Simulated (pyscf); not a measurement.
H₃C–O–GaH₂ → HO–CH₂–GaH₂, a concerted two-bond exchange (singlet surface; C–H, Ga–O broken, C–Ga, H–O formed). Single points on ωB97X-D3(BJ)/def2-SVP structures (PySCF, gas phase). MP2 and CC: frozen core, UHF for open shells. ΔMP2 is the change of the MP2 total energy from the triple- to the quadruple-zeta basis. Energies in kcal/mol from the reactant's lowest minimum found.

Small-basis levels: PySCF, no dispersion term, spherical d functions. 

In single points HF/6-31G*+LANL2DZ puts the saddle at 118.1 kcal/mol and the reaction energy at +31.4 kcal/mol. Should these be trusted to within a few kcal/mol? Compare with CCSD(T)/def2-TZVPP + ΔMP2(QZVPP).

CCSD(T)/def2-TZVPP + ΔMP2(QZVPP) gives ΔE‡ = 89.3 kcal/mol and ΔE = +24.1 kcal/mol. HF/6-31G*+LANL2DZ lies 28.8 kcal/mol over it in the barrier and 7.3 kcal/mol over it in the reaction energy, so on this step it does not hold to within 3.0 kcal/mol. CCSD(T)/def2-TZVPP + ΔMP2(QZVPP) has limits of its own. What is counted as broken (Ga–O) persists as a longer contact within the product molecule. The same reactants have a lower exit, to H₃C–OH + GaH [singlet] (barrier +59.2 kcal/mol at ωB97M-D3(BJ)/def2-TZVP, against +89.6 kcal/mol here). H₃C–O–GaH₂ lies 21.8 kcal/mol over its isomer H₃C–GaH–OH (electronic energy, ωB97M-D3(BJ)/def2-TZVP). HO–CH₂–GaH₂ lies 45.8 kcal/mol over its isomer H₃C–GaH–OH (electronic energy, ωB97M-D3(BJ)/def2-TZVP). One saddle was located; it need not be the lowest between these sides. The CCSD(T) − MP2 part came from the unnamed code, without density fitting, on the same reference. The frozen core leaves the outer d or s,p core shells of the metals and heavy elements correlated in the MP2 and CC values, and def2-TZVPP describes them poorly, which can shift differences by a few kcal/mol. In the def2 sets elements up to Kr have no core potential.
